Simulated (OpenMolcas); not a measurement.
# [CH3]+ (SMILES [CH3+]), step by step

Aim: a single-point energy (UHF/3-21G), then the energy (CASSCF(2,2)/3-21G), then a single-point energy (CASPT2(2,2)/3-21G), then a single-point energy (SC-NEVPT2(2,2)/3-21G), then the energy (MRCI(2,2)/3-21G) of [CH3]+. 

Program for the calculation: OpenMolcas 26.06.

## 1. The system as given

The species is [CH3]+ (4 atoms), meant as a singlet with charge +1. SMILES: `[CH3+]`. The C1–H3 distance was set to 2.757 Å, away from the relaxed value. At this shape a bond of the SMILES string is far longer than usual.

Bond lengths: C1–H2 1.103 Å, C1–H4 1.103 Å. Angles: H2–C1–H4 120.1°.

## 2. A single-point energy at UHF/3-21G (run 1)

Contents of step1.input:

```
* CH3 Hartree-Fock

&GATEWAY
 BasLib = $CurrDir
 BasisSet
 C.3-21G....
 C1 1.503536 -0.154910 0.673893 angstrom
 End of Basis
 BasisSet
 H.3-21G....
 H2 1.775066 0.449660 1.556073 angstrom
 H3 -1.001660 0.102540 -0.449280 angstrom
 H4 2.232406 -0.860700 0.241013 angstrom
 End of Basis

&SEWARD

&SCF
 UHF
 Charge = 1
 Scramble = 0.25
 PrOrbitals = 1 1
```

The basis set 3-21G is read from a file made from the Basis Set Exchange's data (not shown).

Launch:

```sh
$ export MOLCAS_MEM=1860
$ pymolcas step1.input > step1.log
```

The log of the run:

```text
--- Start Module: gateway ---
[...]
--- Stop Module: gateway /rc=_RC_ALL_IS_WELL_ ---
--- Start Module: seward ---
[...]
      Basis functions           15
--- Stop Module: seward /rc=_RC_ALL_IS_WELL_ ---
--- Start Module: scf ---
[...]
       Convergence after  22 Iterations
[...]
::    Total SCF energy                                -38.8414807015
[...]
      Total spin, S                                     0.5945891019
[...]
      Total electronic charge=    8.000000
      Total            charge=    1.000000
[...]
      Dipole Moment (debye):
      Origin of the operator (angstrom)=    1.4026   -0.1444    0.6287
                   X=  1.3705E+00               Y= -1.3929E-01               Z=  6.1522E-01           Total=  1.5087E+00
      Center of Charge (angstrom)
[...]
--- Stop Module: scf /rc=_RC_ALL_IS_WELL_ ---
[...]
```

Run time: 1.9 s. Hardware: 1 thread of Arm Neoverse V1, shared host; peak memory 0.37 GiB.

## 3. A single-point energy at CASSCF(2,2)/3-21G (run 2)

Contents of step2.input:

```
&GATEWAY
 BASLIB = $CurrDir
 BASISSET
 C.3-21G....
 C1 1.503536 -0.154910 0.673893 angstrom
 End of Basis
 BASISSET
 H.3-21G....
 H2 1.775066 0.449660 1.556073 angstrom
 H3 -1.001660 0.102540 -0.449280 angstrom
 H4 2.232406 -0.860700 0.241013 angstrom
 End of Basis

&SEWARD

&RASSCF
 FILEORB = $CurrDir/step1.UnaOrb
 SPIN = 1
 NACTEL = 2 0 0
 INACTIVE = 3
 RAS2 = 2
 ORBLISTING = Nothing
```

The basis set 3-21G is read from a file made from the Basis Set Exchange's data (not shown).

Launch:

```sh
$ export MOLCAS_MEM=1860
$ pymolcas step2.input > step2.log
```

The log of the run:

```text
--- Start Module: gateway ---
[...]
--- Stop Module: gateway /rc=_RC_ALL_IS_WELL_ ---
--- Start Module: seward ---
[...]
      Basis functions           15
--- Stop Module: seward /rc=_RC_ALL_IS_WELL_ ---
--- Start Module: rasscf ---
[...]
      Number of active orbitals                  2
[...]
      Spin quantum number                      0.0
[...]
      Active orbitals                            2
[...]
      Number of CSFs                             3
[...]
      Number of root(s) required                 1
[...]
      Convergence after  8 iterations
[...]
      printout of CI-coefficients larger than  0.05 for root  1
      energy=     -38.847968
      conf/sym  11     Coeff  Weight
             1  20  -0.85119 0.72452
             3  02   0.52486 0.27548
      Natural orbitals and occupation numbers for root  1
      sym 1:   1.449041   0.550959
      ************************************************************************************************************************
      *                                                    Final results                                                     *
[...]
::    RASSCF root number  1 Total energy:    -38.84796831
[...]
      Total electronic charge=    8.000000
      Total            charge=    1.000000
[...]
      Dipole Moment (debye):
      Origin of the operator (angstrom)=    1.4026   -0.1444    0.6287
                   X=  9.8907E-01               Y= -1.0010E-01               Z=  4.4424E-01           Total=  1.0889E+00
      Center of Charge (angstrom)
[...]
--- Stop Module: rasscf /rc=_RC_ALL_IS_WELL_ ---
[...]
```

Run time: 1.6 s. Hardware: 1 thread of Arm Neoverse V1, shared host; peak memory 0.37 GiB.

## 4. The energy at CASPT2(2,2)/3-21G (run 3)

Contents of step3.input:

```
&GATEWAY
  BasLib
  $CurrDir
  BasisSet
  C.3-21G....
  C1 1.503536 -0.154910 0.673893 angstrom
  End of Basis
  BasisSet
  H.3-21G....
  H2 1.775066 0.449660 1.556073 angstrom
  H3 -1.001660 0.102540 -0.449280 angstrom
  H4 2.232406 -0.860700 0.241013 angstrom
  End of Basis

&SEWARD

&RASSCF
  FileOrb
  $CurrDir/step2.RasOrb
  Spin
  1
  Nactel
  2 0 0
  Inactive
  3
  Ras2
  2
  OrbListing
  Nothing

&CASPT2
  Imaginary
  0.1
  Frozen
  1
```

The basis set 3-21G is read from a file made from the Basis Set Exchange's data (not shown).

Launch:

```sh
$ export MOLCAS_MEM=1860
$ pymolcas step3.input > step3.log
```

The log of the run:

```text
--- Start Module: gateway ---
[...]
--- Stop Module: gateway /rc=_RC_ALL_IS_WELL_ ---
[...]
      Basis functions           15
[...]
--- Start Module: rasscf ---
[...]
      Number of active orbitals                  2
[...]
      Spin quantum number                      0.0
[...]
      Active orbitals                            2
[...]
      Number of CSFs                             3
[...]
      Number of root(s) required                 1
[...]
      Convergence after  4 iterations
[...]
      printout of CI-coefficients larger than  0.05 for root  1
      energy=     -38.847968
      conf/sym  11     Coeff  Weight
             1  20  -0.85119 0.72452
             3  02   0.52486 0.27548
      Natural orbitals and occupation numbers for root  1
      sym 1:   1.449041   0.550959
      ************************************************************************************************************************
      *                                                    Final results                                                     *
[...]
::    RASSCF root number  1 Total energy:    -38.84796831
[...]
      Total electronic charge=    8.000000
      Total            charge=    1.000000
[...]
      Dipole Moment (debye):
      Origin of the operator (angstrom)=    1.4026   -0.1444    0.6287
                   X=  9.8911E-01               Y= -1.0011E-01               Z=  4.4426E-01           Total=  1.0889E+00
      Center of Charge (angstrom)
[...]
--- Stop Module: rasscf /rc=_RC_ALL_IS_WELL_ ---
--- Start Module: caspt2 ---
[...]
 ###    WARNING: User changed nr of frozen orbitals.                         ###
 ###############################################################################
[...]
      E2 (Variational):          -0.0499588758
      Total energy:             -38.8979271851
[...]
      Reference weight:           0.98142
[...]
::    CASPT2 Root  1     Total energy:    -38.89792719
[...]
--- Stop Module: caspt2 /rc=_RC_ALL_IS_WELL_ ---
[...]
```

It took 1.6 s on 1 thread of Arm Neoverse V1, shared host; peak memory 0.37 GiB.

## 5. A single-point energy at SC-NEVPT2(2,2)/3-21G (run 4)

Contents of step4.inp:

```
* CH3 NEVPT2

&gateway
 baslib = $CurrDir
 basisset
 C.3-21G....
 C1 1.503536 -0.154910 0.673893 angstrom
 End of Basis
 basisset
 H.3-21G....
 H2 1.775066 0.449660 1.556073 angstrom
 H3 -1.001660 0.102540 -0.449280 angstrom
 H4 2.232406 -0.860700 0.241013 angstrom
 End of Basis

&seward

&rasscf
 fileorb = $CurrDir/step2.RasOrb
 spin = 1
 nactel = 2 0 0
 inactive = 3
 ras2 = 2
 orblisting = Nothing

&caspt2
 sc-nevpt2
 frozen = 1
```

The basis set 3-21G is read from a file made from the Basis Set Exchange's data (not shown).

Launch:

```sh
$ export MOLCAS_MEM=1860
$ pymolcas step4.inp > step4.log
```

The log of the run:

```text
--- Start Module: gateway ---
[...]
--- Stop Module: gateway /rc=_RC_ALL_IS_WELL_ ---
[...]
      Basis functions           15
[...]
--- Start Module: rasscf ---
[...]
      Number of active orbitals                  2
[...]
      Spin quantum number                      0.0
[...]
      Active orbitals                            2
[...]
      Number of CSFs                             3
[...]
      Number of root(s) required                 1
[...]
      Convergence after  4 iterations
[...]
      printout of CI-coefficients larger than  0.05 for root  1
      energy=     -38.847968
      conf/sym  11     Coeff  Weight
             1  20  -0.85119 0.72452
             3  02   0.52486 0.27548
      Natural orbitals and occupation numbers for root  1
      sym 1:   1.449041   0.550959
      ************************************************************************************************************************
      *                                                    Final results                                                     *
[...]
::    RASSCF root number  1 Total energy:    -38.84796831
[...]
      Total electronic charge=    8.000000
      Total            charge=    1.000000
[...]
      Dipole Moment (debye):
      Origin of the operator (angstrom)=    1.4026   -0.1444    0.6287
                   X=  9.8911E-01               Y= -1.0011E-01               Z=  4.4426E-01           Total=  1.0889E+00
      Center of Charge (angstrom)
[...]
--- Stop Module: rasscf /rc=_RC_ALL_IS_WELL_ ---
--- Start Module: caspt2 ---
[...]
 ###    WARNING: User changed nr of frozen orbitals.                         ###
 ###############################################################################
[...]
      E2 (Variational):          -0.0490188217
[...]
      E2 (Variational):          -0.0489670075
      Total energy:             -38.8969353167
[...]
      Reference weight:           0.98231
[...]
::    SC-NEVPT2 Root  1     Total energy:    -38.89693532
[...]
--- Stop Module: caspt2 /rc=_RC_ALL_IS_WELL_ ---
[...]
```

Wall time 1.6 s (1 thread of Arm Neoverse V1, shared host); peak memory 0.37 GiB.

## 6. A single-point energy at MRCI(2,2)/3-21G (run 5)

Contents of step5.inp:

```
&GATEWAY
 BASLIB = $CurrDir
 BASISSET
 C.3-21G....
 C1 1.503536 -0.154910 0.673893 angstrom
 End of Basis
 BASISSET
 H.3-21G....
 H2 1.775066 0.449660 1.556073 angstrom
 H3 -1.001660 0.102540 -0.449280 angstrom
 H4 2.232406 -0.860700 0.241013 angstrom
 End of Basis

&SEWARD

&RASSCF
 FILEORB = $CurrDir/step2.RasOrb
 SPIN = 1
 NACTEL = 2 0 0
 INACTIVE = 3
 RAS2 = 2
 ORBLISTING = Nothing

&MOTRA
 LUMORB
 FROZEN = 1

&GUGA
 ELECTRONS = 6
 SPIN = 1
 INACTIVE = 2
 ACTIVE = 2
 CIALL = 1

&MRCI
 SDCI
```

The basis set 3-21G is read from a file made from the Basis Set Exchange's data (not shown).

Launch:

```sh
$ export MOLCAS_MEM=1860
$ pymolcas step5.inp > step5.log
```

The log of the run:

```text
--- Start Module: gateway ---
[...]
--- Stop Module: gateway /rc=_RC_ALL_IS_WELL_ ---
[...]
      Basis functions           15
[...]
      Number of active orbitals                  2
[...]
      Spin quantum number                      0.0
[...]
      Active orbitals                            2
[...]
      Number of CSFs                             3
[...]
      Number of root(s) required                 1
[...]
      Convergence after  4 iterations
[...]
      printout of CI-coefficients larger than  0.05 for root  1
      energy=     -38.847968
      conf/sym  11     Coeff  Weight
             1  20  -0.85119 0.72452
             3  02   0.52486 0.27548
      Natural orbitals and occupation numbers for root  1
      sym 1:   1.449041   0.550959
      ************************************************************************************************************************
      *                                                    Final results                                                     *
[...]
::    RASSCF root number  1 Total energy:    -38.84796831
[...]
      Dipole Moment (debye):
      Origin of the operator (angstrom)=    1.4026   -0.1444    0.6287
                   X=  9.8911E-01               Y= -1.0011E-01               Z=  4.4426E-01           Total=  1.0889E+00
      Center of Charge (angstrom)
[...]
      *** WARNING: Default frozen orbitals is overwritten by user input.
      *** Default values:   1
[...]
--- Start Module: guga ---
[...]
--- Stop Module: guga /rc=_RC_ALL_IS_WELL_ ---
--- Start Module: mrci ---
[...]
       (But an ACPF correction will be computed)
       USE THE DEFAULT ACPF G-VALUE GFAC=  0.33333333333333331
[...]
                      CI ENERGY:   -38.91175373
[...]
                ACPF CORRECTION:    -0.00141894
[...]
      Total electronic charge=    8.000000
      Total            charge=    1.000000
[...]
     ACPF CORRECTION:     -0.00141894
[...]
  CI State   1     Total energy:    -38.91175373     QDav:     -0.00215235     QACPF:     -0.00141894
[...]
--- Stop Module: mrci /rc=_RC_ALL_IS_WELL_ ---
[...]
```

Wall time 1.7 s (1 thread of Arm Neoverse V1, shared host); peak memory 0.37 GiB.

## 7. Results

| quantity | value |
| --- | --- |
| run 1, UHF/3-21G: total energy | -38.84148 Eh |
| run 1, UHF/3-21G: HOMO energy | -18.20 eV |
| run 1, UHF/3-21G: LUMO energy | -8.54 eV |
| run 1, UHF/3-21G: HOMO–LUMO gap | 9.66 eV |
| run 1, UHF/3-21G: ⟨S²⟩ | 0.948 |
| run 2, CASSCF(2,2)/3-21G: total energy | -38.84797 Eh |
| run 3, CASPT2(2,2)/3-21G: total energy | -38.89793 Eh |
| run 4, SC-NEVPT2(2,2)/3-21G: total energy | -38.89694 Eh |
| run 5, MRCI(2,2)/3-21G: total energy | -38.91175 Eh |

In words: ⟨S²⟩ (run 1, UHF/3-21G) is 0.95 where a pure singlet has 0.00: the reference is spin-contaminated. Mulliken charges (run 3, CASPT2(2,2)/3-21G) of the CASSCF density run from +0.07 on H3 to +0.40 on H2; they depend strongly on the basis. Mulliken charges (run 4, SC-NEVPT2(2,2)/3-21G) of the CASSCF density run from +0.07 on H3 to +0.40 on H2; they depend strongly on the basis.
